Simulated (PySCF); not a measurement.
# MP2/STO-3G run of PF3 (phosphorus trifluoride)

Aim: the energy change on altering one bond length of PF3 (phosphorus trifluoride) at MP2/STO-3G, from 2 runs. Input form: a Python script.

Program for the calculation: PySCF 2.14.0.

13 further runs of the same task are left out: 4 that didn't finish, 9 set aside as unsound or not needed.

### 1 The structure to begin with

PF3: 4 atoms, total charge 0, spin state singlet. SMILES: `FP(F)F`. Geometry: relaxed at PBE0-D4/def2-TZVP.

Bond lengths: F1–P2 1.572 Å, P2–F3 1.572 Å, P2–F4 1.572 Å. Angles: F1–P2–F3 97.6°, F1–P2–F4 97.6°, F3–P2–F4 97.6°.

### 2 A single-point energy at MP2/STO-3G

job.py

```python
from pyscf import gto, mp

mol = gto.Mole()
mol.atom = 'F 0.834400 -0.663200 0.874500; P -0.297500 0.314600 0.392300; F -1.061900 -0.696500 -0.536900; F 0.525000 1.045200 -0.730000'
mol.basis = 'sto-3g'
mol.charge = 0
mol.max_memory = 1860
mol.spin = 0
mol.verbose = 3
mol.build()

calc0 = mol.RHF()
calc0.conv_tol = 1e-10
calc0.kernel()
if not calc0.converged:
    calc0 = calc0.newton().run(calc0.mo_coeff, calc0.mo_occ)

pt = mp.MP2(calc0, frozen=8).run()
etot = pt.e_tot
print('E(%s) = %.9f' % ('MP2', etot))
```

Command:

```
OMP_NUM_THREADS=1 python job.py
```

Standard output:

```text
converged SCF energy = -631.020713934013
E(RMP2) = -631.096688699019  E_corr = -0.0759747650054328
E(SCS-RMP2) = -631.101726076918  E_corr = -0.0810121429048889
E(MP2) = -631.096688699
```

Run time: 0.82 s. Hardware: 1 thread of Arm Neoverse V1, shared host; peak memory 0.12 GiB.

### 3 The distorted shape at the same level

input.py

```python
from pyscf import gto, scf, mp

mol = gto.Mole()
mol.atom = 'F 1.739912 -1.445433 1.260256; P -0.297500 0.314600 0.392300; F -1.061900 -0.696500 -0.536900; F 0.525000 1.045200 -0.730000'
mol.verbose = 3
mol.charge = 0
mol.basis = 'sto-3g'
mol.max_memory = 1860
mol.build()

myscf = scf.RHF(mol)
myscf.conv_tol = 1e-10
myscf.kernel()
if not myscf.converged:
    myscf = myscf.newton().run(myscf.mo_coeff, myscf.mo_occ)

pt = mp.MP2(myscf, frozen=8).run()
energy = pt.e_tot
print(f'total energy: {energy:.8f} hartree')
```

Command:

```
OMP_NUM_THREADS=1 python input.py
```

Standard output:

```text
converged SCF energy = -630.75295919958
E(RMP2) = -630.945605886238  E_corr = -0.192646686657528
E(SCS-RMP2) = -630.972065032176  E_corr = -0.219105832595945
total energy: -630.94560589 hartree
```

Run time: 0.82 s. Hardware: 1 thread of Arm Neoverse V1, shared host; peak memory 0.12 GiB.

### 4 What came out

Level: MP2/STO-3G, 8 core orbitals frozen.

| quantity | value |
| --- | --- |
| first shape: total energy | -631.09669 Eh |
| first shape: dipole moment (Hartree–Fock density) | 1.26 D |
| first shape: HOMO energy (Hartree–Fock orbitals) | -8.34 eV |
| first shape: LUMO energy (Hartree–Fock orbitals) | 11.85 eV |
| first shape: HOMO–LUMO gap (Hartree–Fock orbitals) | 20.19 eV |
| first shape: correlation energy (8 core orbitals frozen) | -76.0 mEh |
| distorted shape: total energy | -630.94561 Eh |
| distorted shape: dipole moment (Hartree–Fock density) | 2.93 D |
| distorted shape: HOMO energy (Hartree–Fock orbitals) | -4.54 eV |
| distorted shape: LUMO energy (Hartree–Fock orbitals) | 2.60 eV |
| distorted shape: HOMO–LUMO gap (Hartree–Fock orbitals) | 7.14 eV |
| distorted shape: correlation energy (8 core orbitals frozen) | -192.6 mEh |
| energy change with the F1–P2 bond stretched from 1.572 to 2.829 Å | 4.111 eV |

What this shows: One bond (distorted shape) is far stretched, which a spin-restricted single reference describes badly; perturbation theory on it can break down and give far too much correlation. With the F1–P2 bond stretched from 1.572 to 2.829 Å the energy rises by 4.11 eV (397 kJ/mol). The first shape isn't relaxed at this level, so the change isn't measured from a minimum. A restricted reference can't describe the breaking bond well at this length. The minimal basis adds a large error of its own.
